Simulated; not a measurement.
Input (B97M-V/def2-TZVPD):

Input:
```yaml
crystal:
  periodic: [false, false, false]
  atoms:
    - {symbol: C, position_ang: [-0.71993907, -0.04380357, -0.00540404]}
    - {symbol: C, position_ang: [0.71993907, 0.04380357, 0.00540404]}
    - {symbol: H, position_ang: [-1.33153966, 0.49433659, 0.71319632]}
    - {symbol: H, position_ang: [-1.25097276, -0.65146555, -0.73258128]}
    - {symbol: H, position_ang: [1.33086456, -0.64327154, 0.58396641]}
    - {symbol: H, position_ang: [1.25164786, 0.80040050, -0.56458145]}
basis:
  gaussian:
    orbitals: def2-TZVPD
hamiltonian:
  xc: {name: B97M-V}
magnetization: {spin_polarized: true, initial_magnetization: 2}
output: {forces: true}
```

Output:

```
WARN dft: RAYON_NUM_THREADS=1 ignored (pool sized by the plan → 1); use --threads N
Functional definition: B97M-V
integrals: 0.03 GiB planned
552 factors; their error is unknown
mean field: 0.41 GiB planned
mean field evaluation 1: about -2131.7917 eV, gradient 3.0e1 eV
mean field evaluation 2: about -2128.6534 eV, gradient 3.7e1 eV
mean field evaluation 4: about -2136.4789 eV, gradient 4.9e-1 eV
mean field evaluation 8: about -2136.4589 eV, gradient 4.4e-3 eV
mean field -2136.45890697 eV, -78.5134166871 hartree, gradient 4.4e-5 eV, S^2 2.006720; 0 other end points of the search recorded, 0 dependent functions left out
the calculation of the forces begins
reference -2136.45895947 eV, -78.5134186165 hartree; 9, 7 occupied and 101, 103 virtual orbitals, 552 factors
Total energy: -2136.45895947 eV, -78.5134186165 hartree
Atom 0 at    -0.719939    -0.043804    -0.005404 Å, force     0.223280     0.013585     0.001676 eV/Å
Atom 1 at     0.719939     0.043804     0.005404 Å, force    -0.223286    -0.013585    -0.001676 eV/Å
Atom 2 at    -1.331540     0.494337     0.713196 Å, force     0.070717    -0.076297    -0.100779 eV/Å
Atom 3 at    -1.250973    -0.651466    -0.732581 Å, force     0.059430     0.084216     0.101756 eV/Å
Atom 4 at     1.330865    -0.643272     0.583966 Å, force    -0.070619     0.097157    -0.080934 eV/Å
Atom 5 at     1.251648     0.800400    -0.564581 Å, force    -0.059522    -0.105076     0.079957 eV/Å
Dipole moment:     0.000001     0.000000     0.000000 e Å
```
